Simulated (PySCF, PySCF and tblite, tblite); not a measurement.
# C4H11N: conformers and averaged spectra, part 3 of 4

PySCF and tblite. Atoms count from 0.

## 14. Couplings, conformer 2: B3LYP/pcJ-1

Job settings and geometry (Å):

```
{"job": {"xc": "B3LYP", "basis": "pcJ-1", "kind": "j"}, "charge": 0, "multiplicity": 1}
C      2.016309     0.286016    -0.022158
N      0.815880    -0.127294     0.659851
C     -0.361040    -0.279794    -0.176951
C     -1.438862    -1.002739     0.615161
C     -0.859507     1.075189    -0.662491
H      1.933955     1.329345    -0.364982
H      2.274525    -0.330463    -0.912311
H      2.869329     0.248999     0.671904
H      0.987811    -1.001334     1.149759
H     -0.130929    -0.894312    -1.080865
H     -1.705353    -0.421636     1.512081
H     -2.346024    -1.148550     0.010365
H     -1.093395    -1.996770     0.943922
H     -1.095111     1.719182     0.199587
H     -0.109320     1.593350    -1.278262
H     -1.765867     0.959758    -1.276019
```

The log of the run:

```text
coarse grid: 12232 points
cycle   1  E = -213.7141036652  dE =  1.986e-01  |g| = 4.866e-01  |ddm| = 2.842e+00
cycle   2  E = -213.6794853321  dE =  3.462e-02  |g| = 6.199e-01  |ddm| = 1.048e+00
cycle   3  E = -213.7738719888  dE = -9.439e-02  |g| = 6.107e-02  |ddm| = 6.337e-01
cycle   4  E = -213.7743164470  dE = -4.445e-04  |g| = 3.820e-02  |ddm| = 7.251e-02
cycle   5  E = -213.7746135756  dE = -2.971e-04  |g| = 4.483e-03  |ddm| = 3.124e-02
cycle   6  E = -213.7746169648  dE = -3.389e-06  |g| = 1.549e-03  |ddm| = 4.206e-03
final grid: 114920 points
cycle   7  E = -213.8149202841  dE = -9.029e-05  |g| = 7.280e-03  |ddm| = 2.121e-02
cycle   8  E = -213.8149118327  dE =  8.451e-06  |g| = 9.272e-03  |ddm| = 1.359e-02
cycle   9  E = -213.8149337032  dE = -2.187e-05  |g| = 4.984e-04  |ddm| = 7.959e-03
cycle  10  E = -213.8149337170  dE = -1.377e-08  |g| = 4.273e-04  |ddm| = 6.904e-04
cycle  11  E = -213.8149337542  dE = -3.723e-08  |g| = 4.684e-05  |ddm| = 3.253e-04
cycle  12  E = -213.8149337546  dE = -3.710e-10  |g| = 1.800e-05  |ddm| = 5.286e-05
converged SCF energy = -213.8149337546

Indirect spin-spin couplings (Hz)
  i      j    bonds     total        FC       PSO       DSO        SD
  0 C    1 N    1     -5.135    -4.692     0.255    -0.079    -0.620
  0 C    2 C    2     -1.072    -0.802    -0.260    -0.010         -
  0 C    3 C    3      5.374     5.397     0.062    -0.085         -
  0 C    4 C    3     -0.065    -0.044    -0.018    -0.003         -
  0 C    5 H    1    141.220   139.794     0.716     0.709         -
  0 C    6 H    1    131.886   130.407     0.769     0.710         -
  0 C    7 H    1    137.840   136.374     0.805     0.660         -
  0 C    8 H    2     -1.948    -1.843     0.289    -0.395         -
  0 C    9 H    3      4.835     4.815    -0.013     0.033         -
  0 C   10 H    4     -0.285    -0.270     0.291    -0.306         -
  0 C   11 H    4      1.940     1.961     0.333    -0.354         -
  0 C   14 H    4      0.314     0.313    -0.216     0.217         -
  0 C   15 H    4      0.167     0.193     0.294    -0.321         -
  1 N    2 C    1     -5.219    -4.928     0.459    -0.105    -0.645
  1 N    3 C    2     -3.163    -3.311     0.133    -0.007     0.023
  1 N    4 C    2     -5.049    -5.168     0.099    -0.007     0.026
  1 N    5 H    2     -3.022    -2.893    -0.187     0.065    -0.007
  1 N    6 H    2      0.271     0.401    -0.261     0.114     0.017
  1 N    7 H    2     -1.924    -1.809    -0.202     0.077     0.011
  1 N    8 H    1    -70.532   -67.061    -2.868    -0.396    -0.206
  1 N    9 H    2      0.642     0.682    -0.122     0.063     0.020
  1 N   10 H    3     -1.428    -1.456     0.040    -0.036     0.024
  1 N   11 H    3     -7.317    -7.351    -0.137     0.180    -0.009
  1 N   12 H    3     -1.628    -1.591    -0.049    -0.015     0.028
  1 N   13 H    3     -1.274    -1.304     0.067    -0.039     0.002
  1 N   14 H    3     -0.831    -0.804    -0.045    -0.003     0.021
  1 N   15 H    3     -7.118    -7.176    -0.110     0.178    -0.010
  2 C    3 C    1     39.327    39.736    -0.629     0.220         -
  2 C    4 C    1     40.962    41.379    -0.641     0.224         -
  2 C    5 H    3      0.296     0.376    -0.040    -0.041         -
  2 C    6 H    3      4.734     4.737    -0.055     0.052         -
  2 C    7 H    3     12.116    12.178     0.417    -0.479         -
  2 C    8 H    2     -1.587    -1.519     0.147    -0.215         -
  2 C    9 H    1    130.943   129.487     0.301     1.155         -
  2 C   10 H    2     -5.174    -5.217     0.106    -0.063         -
  2 C   11 H    2     -1.429    -1.437     0.089    -0.080         -
  2 C   12 H    2     -3.652    -3.629     0.066    -0.088         -
  2 C   13 H    2     -5.213    -5.252     0.087    -0.048         -
  2 C   14 H    2     -3.953    -3.923     0.044    -0.075         -
  2 C   15 H    2     -1.282    -1.294     0.078    -0.067         -
  3 C    4 C    2     -0.385    -0.184    -0.200    -0.001         -
  3 C    5 H    4     -0.318    -0.290     0.284    -0.311         -
  3 C    6 H    4     -0.331    -0.312     0.223    -0.242         -
  3 C    8 H    3      3.230     3.215    -0.137     0.152         -
  3 C    9 H    2     -1.269    -1.168     0.010    -0.111         -
  3 C   10 H    1    133.557   131.841     1.042     0.674         -
  3 C   11 H    1    132.730   130.923     1.164     0.643         -
  3 C   12 H    1    129.762   127.874     1.229     0.659         -
  3 C   13 H    3      3.490     3.517    -0.020    -0.008         -
  3 C   14 H    3     12.181    12.223     0.414    -0.456         -
  3 C   15 H    3      2.555     2.570    -0.021     0.006         -
  4 C    6 H    4      0.796     0.804     0.105    -0.113         -
  4 C    7 H    4      0.377     0.405     0.299    -0.327         -
  4 C    8 H    3      8.213     8.266     0.535    -0.589         -
  4 C    9 H    2      0.527     0.595     0.026    -0.094         -
  4 C   10 H    3      3.534     3.575    -0.037    -0.004         -
  4 C   11 H    3      2.127     2.156    -0.029    -0.000         -
  4 C   12 H    3     11.089    11.146     0.403    -0.460         -
  4 C   13 H    1    133.482   131.749     1.042     0.691         -
  4 C   14 H    1    131.850   129.995     1.173     0.683         -
  4 C   15 H    1    131.168   129.310     1.201     0.657         -
  5 H    6 H    2    -10.486   -10.526     2.266    -2.226         -
  5 H    7 H    2    -15.982   -15.993     2.357    -2.346         -
  5 H    8 H    3     16.944    17.048     3.448    -3.553         -
  5 H    9 H    4      0.314     0.432     0.507    -0.625         -
  5 H   11 H    5     -0.229    -0.154     1.110    -1.186         -
  5 H   14 H    5     -0.208    -0.395    -2.418     2.605         -
  5 H   15 H    5     -0.215    -0.173     0.907    -0.949         -
  6 H    7 H    2    -11.983   -11.995     2.444    -2.432         -
  6 H    8 H    3      0.493     0.673     1.000    -1.181         -
  6 H    9 H    4      0.664     0.606    -1.507     1.564         -
  6 H   11 H    5     -0.264    -0.193     0.889    -0.960         -
  6 H   15 H    5     -0.160    -0.084     0.856    -0.932         -
  7 H    8 H    3      5.357     5.465     0.158    -0.266         -
  7 H    9 H    4     -0.679    -0.560     1.458    -1.577         -
  7 H   15 H    5     -0.204    -0.117     1.462    -1.549         -
  8 H    9 H    3      0.377     0.519     0.819    -0.962         -
  8 H   10 H    4     -0.286    -0.212    -0.087     0.013         -
  8 H   11 H    4     -0.218    -0.136     1.554    -1.636         -
  8 H   12 H    4     -0.279    -0.383    -1.993     2.098         -
  8 H   13 H    4     -0.385    -0.275     1.679    -1.789         -
  8 H   14 H    4     -0.649    -0.532     2.134    -2.252         -
  8 H   15 H    4      2.147     2.246     2.025    -2.124         -
  9 H   10 H    3     13.879    13.985     2.636    -2.742         -
  9 H   11 H    3      2.676     2.760     0.153    -0.237         -
  9 H   12 H    3      4.187     4.283     0.195    -0.291         -
  9 H   13 H    3     13.343    13.433     2.632    -2.722         -
  9 H   14 H    3      4.357     4.442     0.126    -0.212         -
  9 H   15 H    3      2.118     2.185     0.156    -0.224         -
 10 H   11 H    2    -13.535   -13.629     2.557    -2.463         -
 10 H   12 H    2    -13.077   -13.188     2.481    -2.370         -
 10 H   13 H    4     -0.256    -0.291    -1.206     1.241         -
 10 H   14 H    4     -0.368    -0.280     1.498    -1.586         -
 10 H   15 H    4     -0.393    -0.281     0.466    -0.578         -
 11 H   12 H    2    -14.184   -14.298     2.542    -2.428         -
 11 H   13 H    4     -0.369    -0.260     0.509    -0.618         -
 11 H   14 H    4      0.153     0.240     1.418    -1.505         -
 12 H   13 H    4     -0.360    -0.274     1.510    -1.595         -
 12 H   14 H    4      3.751     3.827     1.744    -1.820         -
 12 H   15 H    4      0.317     0.407     1.446    -1.537         -
 13 H   14 H    2    -13.365   -13.488     2.412    -2.290         -
 13 H   15 H    2    -13.264   -13.364     2.541    -2.441         -
 14 H   15 H    2    -14.386   -14.517     2.479    -2.347         -
```

Run time: 28 s. Hardware: 1 thread of Arm Neoverse V2, shared host; peak memory 0.99 GiB.

Key values: HOMO -6.07 eV, LUMO 1.13 eV; dipole 0.93 D.

## 15. Couplings, conformer 3: B3LYP/pcJ-1

Job settings and geometry (Å):

```
{"job": {"xc": "B3LYP", "basis": "pcJ-1", "kind": "j"}, "charge": 0, "multiplicity": 1}
C      1.809734    -0.084659    -0.252586
N      0.887944    -0.179805     0.853265
C     -0.530214    -0.025246     0.557915
C     -0.837066     1.395779     0.101544
C     -1.097199    -1.058028    -0.420021
H      1.780980     0.924912    -0.692271
H      1.647340    -0.807034    -1.081168
H      2.835431    -0.235480     0.117127
H      1.034226    -1.053863     1.350984
H     -1.043621    -0.170251     1.525266
H     -1.923732     1.559696     0.042113
H     -0.408387     2.123402     0.806566
H     -0.421204     1.600886    -0.898259
H     -0.883173    -2.084203    -0.080141
H     -2.189736    -0.956956    -0.513546
H     -0.668922    -0.940204    -1.428200
```

The log of the run:

```text
coarse grid: 12232 points
cycle   1  E = -213.7107220188  dE =  1.847e-01  |g| = 4.880e-01  |ddm| = 2.833e+00
cycle   2  E = -213.6799310074  dE =  3.079e-02  |g| = 6.089e-01  |ddm| = 1.020e+00
cycle   3  E = -213.7707736830  dE = -9.084e-02  |g| = 5.918e-02  |ddm| = 5.989e-01
cycle   4  E = -213.7712316503  dE = -4.580e-04  |g| = 3.337e-02  |ddm| = 6.628e-02
cycle   5  E = -213.7714538031  dE = -2.222e-04  |g| = 6.848e-03  |ddm| = 2.850e-02
cycle   6  E = -213.7714628840  dE = -9.081e-06  |g| = 1.397e-03  |ddm| = 6.476e-03
final grid: 114920 points
cycle   7  E = -213.8121373652  dE = -9.322e-05  |g| = 7.222e-03  |ddm| = 2.076e-02
cycle   8  E = -213.8121289422  dE =  8.423e-06  |g| = 9.242e-03  |ddm| = 1.354e-02
cycle   9  E = -213.8121504870  dE = -2.154e-05  |g| = 4.061e-04  |ddm| = 7.832e-03
cycle  10  E = -213.8121504968  dE = -9.860e-09  |g| = 3.320e-04  |ddm| = 5.279e-04
cycle  11  E = -213.8121505192  dE = -2.239e-08  |g| = 5.210e-05  |ddm| = 2.542e-04
cycle  12  E = -213.8121505197  dE = -4.883e-10  |g| = 1.407e-05  |ddm| = 5.284e-05
converged SCF energy = -213.8121505197

Indirect spin-spin couplings (Hz)
  i      j    bonds     total        FC       PSO       DSO        SD
  0 C    1 N    1     -5.302    -4.835     0.222    -0.080    -0.609
  0 C    2 C    2     -1.386    -1.296    -0.076    -0.014         -
  0 C    3 C    3      0.875     0.893    -0.016    -0.002         -
  0 C    4 C    3      3.155     3.187    -0.033     0.000         -
  0 C    5 H    1    139.363   137.901     0.732     0.731         -
  0 C    6 H    1    132.514   131.004     0.775     0.735         -
  0 C    7 H    1    139.048   137.574     0.800     0.674         -
  0 C    8 H    2     -1.267    -1.208     0.341    -0.400         -
  0 C    9 H    3      9.085     9.131     0.490    -0.536         -
  0 C   12 H    4      0.216     0.186    -0.165     0.194         -
  0 C   14 H    4      0.423     0.441     0.318    -0.335         -
  0 C   15 H    4      0.230     0.182    -0.154     0.203         -
  1 N    2 C    1     -5.295    -4.698     0.209    -0.104    -0.701
  1 N    3 C    2     -3.662    -3.787     0.106    -0.007     0.026
  1 N    4 C    2      1.498     1.230     0.269     0.003    -0.004
  1 N    5 H    2     -2.854    -2.713    -0.194     0.060    -0.007
  1 N    6 H    2      0.106     0.232    -0.257     0.114     0.016
  1 N    7 H    2     -2.726    -2.613    -0.200     0.071     0.015
  1 N    8 H    1    -71.512   -67.958    -2.938    -0.386    -0.231
  1 N    9 H    2     -2.246    -2.212    -0.070     0.007     0.029
  1 N   10 H    3     -7.656    -7.699    -0.124     0.175    -0.008
  1 N   11 H    3     -1.530    -1.557     0.071    -0.053     0.009
  1 N   12 H    3     -0.789    -0.762    -0.062     0.015     0.020
  1 N   13 H    3     -0.429    -0.436    -0.008     0.001     0.014
  1 N   14 H    3     -2.178    -2.255    -0.085     0.182    -0.020
  1 N   15 H    3     -0.797    -0.868     0.010     0.034     0.026
  2 C    3 C    1     40.013    40.431    -0.641     0.222         -
  2 C    4 C    1     35.308    35.728    -0.641     0.222         -
  2 C    5 H    3      1.067     1.084    -0.000    -0.017         -
  2 C    6 H    3      2.441     2.445     0.022    -0.026         -
  2 C    7 H    3     11.722    11.767     0.435    -0.481         -
  2 C    8 H    2     -0.768    -0.717     0.177    -0.227         -
  2 C    9 H    1    137.727   136.302     0.309     1.116         -
  2 C   10 H    2     -1.173    -1.175     0.074    -0.072         -
  2 C   11 H    2     -4.333    -4.328     0.062    -0.068         -
  2 C   12 H    2     -4.882    -4.904     0.085    -0.064         -
  2 C   13 H    2     -3.466    -3.444     0.051    -0.073         -
  2 C   14 H    2     -1.333    -1.358     0.098    -0.072         -
  2 C   15 H    2     -4.482    -4.521     0.097    -0.058         -
  3 C    4 C    2      2.831     3.040    -0.209     0.001         -
  3 C    6 H    4      0.484     0.504     0.124    -0.143         -
  3 C    7 H    4      0.482     0.513     0.283    -0.314         -
  3 C    8 H    3      8.423     8.486     0.522    -0.585         -
  3 C    9 H    2     -4.639    -4.558     0.024    -0.105         -
  3 C   10 H    1    131.350   129.481     1.218     0.652         -
  3 C   11 H    1    135.381   133.671     1.043     0.667         -
  3 C   12 H    1    129.852   127.972     1.178     0.702         -
  3 C   13 H    3     10.262    10.298     0.416    -0.452         -
  3 C   14 H    3      1.115     1.122    -0.002    -0.005         -
  3 C   15 H    3      3.392     3.402    -0.011     0.002         -
  4 C    5 H    4      0.491     0.508     0.120    -0.137         -
  4 C    6 H    4      0.249     0.190    -0.161     0.220         -
  4 C    7 H    4     -0.507    -0.471     0.280    -0.316         -
  4 C    8 H    3      0.334     0.258     0.136    -0.060         -
  4 C    9 H    2     -1.252    -1.132    -0.008    -0.113         -
  4 C   10 H    3      0.918     0.928    -0.003    -0.007         -
  4 C   11 H    3     10.651    10.686     0.419    -0.454         -
  4 C   12 H    3      3.975     3.980    -0.016     0.012         -
  4 C   13 H    1    131.159   129.270     1.226     0.663         -
  4 C   14 H    1    130.572   128.707     1.219     0.646         -
  4 C   15 H    1    130.784   128.916     1.176     0.692         -
  5 H    6 H    2    -10.396   -10.443     2.197    -2.150         -
  5 H    7 H    2    -16.374   -16.387     2.302    -2.288         -
  5 H    8 H    3     17.253    17.344     3.489    -3.581         -
  5 H    9 H    4     -0.532    -0.404     1.672    -1.800         -
  5 H   10 H    5     -0.218    -0.185     0.981    -1.014         -
  5 H   14 H    5     -0.155    -0.061     1.048    -1.141         -
  6 H    7 H    2    -11.901   -11.931     2.366    -2.337         -
  6 H    8 H    3      0.817     0.991     0.906    -1.080         -
  6 H    9 H    4     -0.598    -0.465     1.650    -1.783         -
  6 H   10 H    5     -0.215    -0.124     1.071    -1.162         -
  6 H   14 H    5     -0.309    -0.269     0.956    -0.996         -
  7 H    8 H    3      4.249     4.359     0.306    -0.416         -
  7 H    9 H    4     -0.333    -0.266     1.730    -1.796         -
  7 H   10 H    5     -0.218    -0.132     1.471    -1.556         -
  7 H   14 H    5     -0.244    -0.154     1.459    -1.549         -
  7 H   15 H    5     -0.154    -0.089     0.949    -1.013         -
  8 H    9 H    3      4.266     4.327    -0.193     0.131         -
  8 H   10 H    4      1.870     1.959     1.967    -2.056         -
  8 H   12 H    4     -0.813    -0.698     2.121    -2.236         -
  8 H   13 H    4     -0.237    -0.232    -1.274     1.270         -
  8 H   14 H    4     -0.688    -0.593     1.475    -1.569         -
  8 H   15 H    4     -0.327    -0.143     0.923    -1.107         -
  9 H   10 H    3      4.880     4.964     0.065    -0.148         -
  9 H   11 H    3      3.340     3.428     0.248    -0.336         -
  9 H   12 H    3     14.921    15.036     2.625    -2.740         -
  9 H   13 H    3      3.726     3.814     0.262    -0.351         -
  9 H   14 H    3      3.317     3.399     0.126    -0.208         -
  9 H   15 H    3     14.702    14.818     2.608    -2.724         -
 10 H   11 H    2    -13.612   -13.705     2.601    -2.508         -
 10 H   12 H    2    -14.457   -14.589     2.412    -2.280         -
 10 H   13 H    4      0.225     0.310     1.441    -1.526         -
 10 H   14 H    4      0.276     0.262    -1.130     1.144         -
 10 H   15 H    4     -0.324    -0.224     0.487    -0.586         -
 11 H   12 H    2    -13.123   -13.240     2.424    -2.307         -
 11 H   13 H    4      3.762     3.832     1.745    -1.815         -
 11 H   14 H    4      0.306     0.384     1.473    -1.552         -
 11 H   15 H    4     -0.322    -0.239     1.476    -1.559         -
 12 H   13 H    4     -0.317    -0.228     1.472    -1.561         -
 12 H   14 H    4     -0.340    -0.241     0.423    -0.521         -
 12 H   15 H    4     -0.289    -0.312    -1.247     1.270         -
 13 H   14 H    2    -14.151   -14.269     2.535    -2.417         -
 13 H   15 H    2    -13.028   -13.163     2.421    -2.286         -
 14 H   15 H    2    -14.348   -14.480     2.431    -2.299         -
```

It took 28 s on 1 thread of Arm Neoverse V2, shared host; peak memory 0.99 GiB.

This run: HOMO -5.92 eV, LUMO 1.03 eV; dipole 0.90 D.

(Continued in part 4 of 4.)
